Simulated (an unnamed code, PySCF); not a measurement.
Molecule: bis(ethenyl)-methylborane, C$_{5}$H$_{9}$B, net charge 0, singlet state. SMILES: C=CB(C)C=C
Coordinates optimised at B3LYP-D3(BJ)/def2-TZVP (unnamed code):
```xyz
15

C      1.9667     1.3363    -0.1027
C      0.6723     1.0514     0.0733
B      0.0628    -0.3710    -0.0787
C      0.9294    -1.6255    -0.4599
C     -1.4627    -0.6001     0.1481
C     -2.3450     0.3495     0.4765
H      2.3628     2.3401     0.0106
H      2.6878     0.5720    -0.3689
H      0.0301     1.8885     0.3389
H      1.9933    -1.4485    -0.6150
H      0.8253    -2.3937     0.3156
H      0.5284    -2.0863    -1.3705
H     -1.8570    -1.6094     0.0335
H     -3.3993     0.1395     0.6239
H     -2.0495     1.3835     0.6130
```
Charge 0, spin multiplicity 1.
Unstable Hartree-Fock reference: C=CB(C)C=C.

Property: enthalpy of formation at 298 K (from the atomisation energy, B3LYP-D3(BJ)/def2-TZVP harmonic zero-point and thermal terms from PySCF, and the atoms' enthalpies of formation in the G2/97 table, which holds older values for B and Si; no spin-orbit terms, and no core term in the frozen-core levels), in kcal/mol. Valence correlation only, unless marked. Open shells are spin-unrestricted. Spin-orbit coupling is left out. No relativistic terms. The coupled-cluster limit lacks core correlation, which all-electron functionals hold. CBS marks a two-point X^-3 extrapolation of the correlation energy; Hartree-Fock from the larger set.

```tsv
level	program	enthalpy of formation at 298 K (kcal/mol)
HF/STO-3G	unnamed code	124.5
```

Task: Predict the CCSD(T)/CBS(cc-pVTZ,cc-pVQZ) result (unnamed code).

Result: 30.3 kcal/mol
